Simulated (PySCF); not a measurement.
Where the electron goes

Species: C₃H₇NO₂.
SMILES with atom numbers: `[CH3:1][CH2:2][CH2:3][N+:4](=[O:5])[O-:6]` (hydrogens: H7, H8, H9 on C1; H10, H11 on C2; H12, H13 on C3)

Structure used (PBE0-D3(BJ)/def2-SVP), in Å, numbered top down from 1:
```xyz
13
C3H7NO2 angstrom
C     -1.393    0.284    0.561
C     -0.422   -0.791    0.099
C      0.692   -0.267   -0.780
N      1.598    0.688   -0.056
O      1.792    0.491    1.121
O      2.098    1.568   -0.715
H     -2.211   -0.154    1.150
H     -1.842    0.817   -0.293
H     -0.888    1.025    1.199
H     -0.952   -1.564   -0.481
H      0.029   -1.298    0.966
H      0.336    0.283   -1.660
H      1.360   -1.073   -1.120
```

The calculation used TDDFT B3LYP/def2-SVPD, vertical, gas phase, core orbitals frozen in the response (PySCF 2.14.0, density-fitted response routines).

Frontier orbitals with the atoms that hold most of them (Löwdin shares over 4%, at most four atoms; ? is withheld):

```
orbital  ε (eV)                            atoms
 HOMO-3   -9.93  C2 27%, C1 22%, H11 15%, H8 12%
 HOMO-2   -9.09           O6 43%, O5 42%, N4 13%
 HOMO-1   -8.74                                ?
   HOMO   -8.48                                ?
   LUMO       ?           N4 37%, O6 28%, O5 28%
 LUMO+1    0.19  C3 16%, C1 14%, C2 14%, H10 10%
 LUMO+2    0.98   C1 20%, H13 13%, H7 12%, H8 9%
```

(1) Give the leading atoms of the HOMO.

(2) Give the leading atoms of the HOMO-1.

(3) What is the LUMO energy, and the HOMO–LUMO gap?

## Answers

(1) O6 (bonded to N) 56%; O5 (bonded to N) 29%; N4 (bonded to C and 2 O) 5%. By element: oxygen 85%, nitrogen 5%.

(2) O5 (bonded to N) 50%; O6 (bonded to N) 20%; N4 (bonded to C and 2 O) 13%; C3 (bonded to C, N and 2 H) 10%. By element: oxygen 70%, nitrogen 13%, carbon 10% or more.

(3) ε(LUMO) = -2.25 eV; the gap is 6.23 eV (0.2289 hartree).

Question: The HOMO–LUMO gap is 6.23 eV. Where does the response calculation put the lowest singlet, and from which orbitals?

Answer: S1 is at 4.28 eV (f = 0.0001), 1.95 eV below the gap, made of HOMO→LUMO (98%). 

Question: Give energy, strength and leading configuration of S1 and S2, and follow the Löwdin shares of the leading atoms from the occupied to the empty orbital.

Answer: 
- S1 (4.28 eV, f 0.0001), HOMO→LUMO (98%): O6 56% → 28%, O5 29% → 28%, N4 5% → 37%
- S2 (4.62 eV, f 0.0000), HOMO-1→LUMO (98%): O5 50% → 28%, O6 20% → 28%, N4 13% → 37%

Löwdin shares depend on the basis, the more so with diffuse functions.

One conformer stands for the species.

Time and hardware: the TDDFT B3LYP/def2-SVPD run behind this (13 atoms in its input) took 17 s of wall time on one thread of Intel Xeon Platinum 8375C, with a peak memory of 0.9 GiB. The host was shared with other jobs.
